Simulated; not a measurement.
Job for the program: R-revPBE/def2-TZVPPD on H2O (SMILES O). Files ending in .json are basis or fitting sets from the Basis Set Exchange.

Input:
```yaml
crystal:
  periodic: [false, false, false]
  atoms:
    - {symbol: O, position_ang: [-0.97527621, -0.18889360, 3.33410794]}
    - {symbol: H, position_ang: [-0.06047313, -0.48330339, 3.40089211]}
    - {symbol: H, position_ang: [-1.41539668, -0.86873935, 2.81233372]}
basis:
  gaussian:
    orbitals: def2-TZVPPD.json
hamiltonian:
  xc: {name: revPBE}
scf: {lower_state_search: off}
```

The head of its log:

```
WARN dft: RAYON_NUM_THREADS=1 ignored (pool sized by the plan → 1); use --threads N
Functional definition: revPBE
these checks for a lower state are left out or cut short: stability, starts, cluster_reference, orbital_swaps, neighbouring_geometries, increment
integrals: 0.01 GiB planned
302 factors; their error is unknown
mean field: 0.11 GiB planned
mean field evaluation 1: about -2074.6788 eV, gradient 5.9e1 eV
mean field evaluation 2: about -2045.3487 eV, gradient 1.3e2 eV
```

Task: Give the final energy of this run.

Result: -76.4438 hartree.
